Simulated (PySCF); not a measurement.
Methane, trifluoro-, CHF₃, SMILES FC(F)F, point group C3v.

Level: B3LYP/pcSseg-1 in PySCF (density fitting, grid level 2); geometry and Hessian at that level, cubic constants and property derivatives from steps of ±0.6 along each species' dimensionless normal coordinates, second-order vibrational perturbation theory. The parent has the commonest isotopes.

Equilibrium geometry (Å):

```tsv
atom	x	y	z
F1	1.1243	-0.4578	-0.5482
C2	0.0113	-0.0038	0.0479
F3	-1.0362	-0.7008	-0.4180
F4	-0.1538	1.2859	-0.2830
H5	0.0889	-0.1121	1.1326
```

Species: parent. Output of the displacement run:

```
mode    cm-1    km/mol   phi_rrr   E(+)/cm-1  E(-)/cm-1
  1    498.29     2.59     -41.2      88.37      91.12
  2    498.52     2.55      13.7      90.35      89.21
  3    689.39    14.84      59.8     126.26     121.97
  4   1137.24   113.42     112.1     208.71     200.61
  5   1151.52   299.10     -99.4     204.27     210.98
  6   1151.88   298.93    -195.4     200.72     214.71
  7   1395.49    64.17      -4.9     252.33     251.84
  8   1395.73    64.33       0.2     251.90     252.35
  9   3136.46    36.53   -1968.6     499.46     640.81
```

For the shielding of F3 (σe = 251.53 ppm):

```csv
mode,ω (cm⁻¹),Σr φrrs (cm⁻¹),∂σ/∂q,∂²σ/∂q²
1,498,-2,-1.194,-2.663
2,499,0,1.636,-2.038
3,689,295,3.522,-2.312
4,1137,794,16.755,-3.243
5,1152,12,3.135,-2.840
6,1152,-10,-15.741,-6.881
7,1395,1,-4.853,-3.401
8,1396,0,-8.593,-3.923
9,3136,-1175,-6.660,-1.205
```

Q: Work out the zero-point average of this shielding.

A: With ⟨qs⟩ = −Σr φrrs/(4ωs) and ⟨qs²⟩ = 1/2: the mean displacements are 0.001, 0.000, -0.107, -0.175, -0.003, 0.002, 0.000, 0.000, 0.094. The anharmonic term Σ (∂σ/∂q)⟨q⟩ is -3.97 ppm, the harmonic term ¼ Σ ∂²σ/∂q² is -7.13 ppm, so ⟨σ⟩ = 240.43 ppm.

Time and hardware: of two timed runs behind this (inputs of 5 atoms), the shorter needed 43 s of wall time and the longer 3.9 min, on one thread of AMD EPYC 7B13. The hosts were shared with other jobs.
